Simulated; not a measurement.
# SiSe, triplet in cc-pVDZ: errors against UCCSDT(Q)

Geometry: that of the SiSe, singlet, kept fixed. The singlet lies 3.2 eV lower here.

```yaml
atoms:
  - { symbol: Si, position_ang: [0.0000, 0.0000, 0.0000] }
  - { symbol: Se, position_ang: [0.0000, 0.0000, 2.0617] }
```

Basis cc-pVDZ. Only valence electrons are correlated (noble-gas cores and the filled d shells of p-block atoms frozen), which leaves 10 electrons in 26 orbitals. Prefix R: restricted or restricted open-shell reference; prefix U: unrestricted. No spin–orbit coupling is included, and no scalar relativity.

Full CI isn't at hand for all of this; UCCSDT(Q) serves as the reference, and is uncertain by the last step of the cluster series or more.

Coupled cluster chose its determinant by a search with trial CCSD, here up to 0.30 eV above the lowest Hartree–Fock solution of its kind, and MP2 stands on that determinant too.

The UHF ⟨S²⟩ is 2.028 and the ⟨S²⟩ of the determinant under UCCSD is 2.051. The T1 diagnostic (RCCSD) is 0.0419. The largest doubles amplitude (RCCSD) is 0.093 and the T1 diagnostic (UCCSD) is 0.0329.

Task: From what is known of these methods and the diagnostics, rank them by the size of their error in total energy against UCCSDT(Q) in cc-pVDZ, smallest first (an estimate: the text doesn't fix the numbers).
A. UMP2
B. UCCSD
C. UCCSDT
D. UCCSD(T)

Result: C (2.1 kJ/mol), D (5.6 kJ/mol), B (29.1 kJ/mol), A (86.4 kJ/mol).

All errors are against UCCSDT(Q) in cc-pVDZ. Within each family the higher level lies nearer, as is usual though not guaranteed.

Cost: 54 timed runs behind this (inputs of 2 atoms) took 0.66 s to 1.7 min of wall time each (median 6 s), on one thread of Arm Neoverse V1. For example: CCSD(T)/cc-pVDZ (5 runs), 1.3 to 13 s each; CCSDT(Q)/cc-pVDZ (5 runs), 2.5 to 22 s each; CCSDTQ/cc-pVDZ, 47 s. Launch command: `dft run in.yaml --threads 1 --pin off --events-out ev --progress --plain --max-ram 2393MiB`. Each time covers all that its run computed. The hosts were shared, and the program was a development build.
